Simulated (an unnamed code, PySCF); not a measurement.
System: thiophen-3-ylsilane, C$_{4}$H$_{6}$SSi, charge 0, multiplicity 1. SMILES: c1c(ccs1)[SiH3]
Structure (B3LYP-D3(BJ)/def2-TZVP (unnamed code) minimum search):
```
C
C 1 1.3721
H 2 1.0783 1 127.70
C 1 1.4324 2 110.94 3 180.00
C 4 1.3631 1 113.38 2 0.00
H 5 1.0777 4 128.15 1 180.00
H 4 1.0812 5 122.83 6 0.00
S 2 1.7174 3 119.72 1 180.00
Si 1 1.8610 2 123.33 3 0.00
H 9 1.4812 1 108.77 2 0.00
H 9 1.4829 10 109.21 1 121.20
H 9 1.4829 10 109.21 11 117.61
```
Charge 0, spin multiplicity 1.

Wanted: enthalpy of formation at 298 K, in kcal/mol. Terms: UHF or UKS for open shells; non-relativistic; no dispersion term unless named; no spin-orbit coupling; 6-31G* and kin with 6d, 5d where marked. First-principles rows: single points at B3LYP-D3(BJ) geometries (unnamed code), with unscaled harmonic terms from B3LYP/6-31G* (unnamed code) at its own minima, enthalpies of formation by atomisation with measured atoms.

```tsv
species	coefficient	E at M06-2X/6-31G* (5d) (PySCF), Eh	E at wB97X-V/def2-TZVPD (unnamed code), Eh	H(298 K) - E, kcal/mol
[SiH3]c1ccsc1	+1	-843.53837	-843.63280	56.27
C atom	-4	-37.82757	-37.84665	-
H atom	-6	-0.49667	-0.50049	-
S atom	-1	-398.06109	-398.04881	-
Si atom	-1	-289.32340	-289.31750	-
```

The atoms take no thermal term, since their enthalpies of formation at 0 K are used: the result is the sum of coefficient times E, plus the molecule's thermal term, plus number times (enthalpy of formation minus H(298) - H(0)) over the atoms. Measured values of the atoms (G2/97 table in ASE), kcal/mol:

| atom | number | enthalpy of formation of the gas at 0 K | H(298) - H(0) of the element's standard state |
|---|---|---|---|
| C | 4 | 169.98 | 0.25 |
| H | 6 | 51.63 | 1.01 |
| S | 1 | 65.66 | 1.05 |
| Si | 1 | 106.60 | 0.76 |

 1 Eh = 627.5095 kcal/mol.

### Question
Work the quantity out at each level.

### Answer

- M06-2X/6-31G* (5d): the sum of coefficient times E is -1.86358 Eh, or -1169.41 kcal/mol; the thermal terms add 56.27; the atoms' measured terms add 1153.09. Result: 39.9 kcal/mol.
- wB97X-V/def2-TZVPD: the sum of coefficient times E is -1.87695 Eh, or -1177.80 kcal/mol; the thermal terms add 56.27; the atoms' measured terms add 1153.09. Result: 31.6 kcal/mol.
